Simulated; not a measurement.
Geometry optimisation, RKS PBE0-D4/6-31G.

Input file:

```yaml
crystal:
  periodic: [false, false, false]
  atoms:
    - { symbol: C, position_ang: [-1.8471, -1.1777, -0.3438] }
    - { symbol: C, position_ang: [-0.6093, -1.4076, -0.1061] }
    - { symbol: C, position_ang: [0.4651, -0.4081, 0.1367] }
    - { symbol: S, position_ang: [1.1949, -0.6686, 1.8306] }
    - { symbol: O, position_ang: [0.003, 0.9116, -0.0133] }
    - { symbol: C, position_ang: [0.9796, 1.8282, -0.5085] }
    - { symbol: H, position_ang: [-2.5829, -1.9282, -0.5292] }
    - { symbol: H, position_ang: [-2.2276, -0.0949, -0.3907] }
    - { symbol: H, position_ang: [-0.2965, -2.4329, -0.0548] }
    - { symbol: H, position_ang: [1.3054, -0.6058, -0.5437] }
    - { symbol: H, position_ang: [-0.0129, -0.2699, 2.4601] }
    - { symbol: H, position_ang: [1.8733, 1.8618, 0.166] }
    - { symbol: H, position_ang: [0.4888, 2.8376, -0.5755] }
    - { symbol: H, position_ang: [1.2534, 1.5252, -1.4991] }
basis:
  gaussian: { orbitals: "6-31G" }
hamiltonian:
  xc: pbe0
  dispersion: d4
relax:
  f_tol: 0.015
  max_steps: 40
```

Command:

```bash
$ dft run input.yaml --threads 1 --pin off --max-ram 2048MiB --backend cpu --events-out ev --progress --plain --runs-dir out
```

Where does it end, and by what steps?

It converged. The force dipped under the threshold on the way, but the program's further checks kept it going. Limits of this set-up: no polarisation functions. After 12 steps the energy has fallen by 0.371 eV; H14 moved furthest, 0.44 Å.

| step | energy less start (eV) | largest force component (eV/Å) | accepted |
| --- | --- | --- | --- |
| 0 | 0.0000 | 3.840 | yes |
| 1 | -0.2985 | 1.228 | yes |
| 2 | -0.3400 | 0.323 | yes |
| 3 | -0.3394 | 0.277 | no |
| 4 | -0.3614 | 0.109 | yes |
| 5 | -0.3517 | 0.309 | no |
| 6 | -0.3680 | 0.047 | yes |
| 7 | -0.3700 | 0.032 | yes |
| 8 | -0.3694 | 0.106 | no |
| 9 | -0.3709 | 0.012 | yes |
| 10 | -0.3711 | 0.021 | yes |
| 11 | -0.3712 | 0.016 | yes |
| 12 | -0.3712 | 0.006 | yes |

```xyz
14
Properties=species:S:1:pos:R:3
C -1.916 -1.121 -0.310
C -0.640 -1.444 -0.089
C 0.465 -0.447 -0.007
S 1.299 -0.555 1.732
O -0.029 0.844 -0.277
C 0.974 1.862 -0.468
H -2.687 -1.883 -0.353
H -2.213 -0.090 -0.459
H -0.332 -2.475 0.061
H 1.305 -0.711 -0.665
H 0.123 -0.387 2.424
H 1.567 1.997 0.443
H 0.430 2.776 -0.701
H 1.640 1.604 -1.302
```

Time of the run: 80 s on 1 thread of Arm Neoverse V1, on a shared host, peak memory 0.18 GiB.
